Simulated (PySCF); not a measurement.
C3H4ClF.
SMILES: `Cl/C=C(/C)F`

Theory: MP2 and CCSD/aug-cc-pVDZ in PySCF, restricted Hartree–Fock reference, frozen core, non-relativistic, gas phase, PBE0-D3(BJ)/def2-SVP geometry.

E(HF) = -674.87422 Eh.

(1) How large is the problem?

(2) What are the MP2 and CCSD correlation energies?

(3) What is the T1 diagnostic?

(4) How does correlation change the dipole moment?

Results:

(1) 155 basis functions and 48 electrons; 9 orbitals frozen, which leaves o = 15 correlated occupied and v = 131 virtual orbitals. That is o·v = 1965 singles and o·v(o·v + 1)/2 = 1931595 distinct closed-shell doubles amplitudes before symmetry; the costliest CCSD step grows as o²v⁴ = 6.6 × 10^10.

(2) MP2 -0.7691 Eh and CCSD -0.8108 Eh, which gives totals of -675.64333 and -675.68505 Eh. That is 0.735 eV for each correlated electron at CCSD (2129 kJ/mol in all, 0.120 % of the total energy); MP2 gives 94.9 % of the CCSD value.

(3) 0.0118, below the customary warning level of 0.02. It is the norm of the spatial-orbital singles amplitudes over the root of the number of correlated electrons, so the norm is 0.065.

(4) HF gives 3.05 D and CCSD (unrelaxed density) 2.67 D, a change of -0.38 D.

No triples correction and no basis-set extrapolation were made.

Run time: the PySCF run behind this (9 atoms in its input) took 5.6 min on one thread of Arm Neoverse V1, with a peak memory of 2.9 GiB. The host was shared with other jobs.
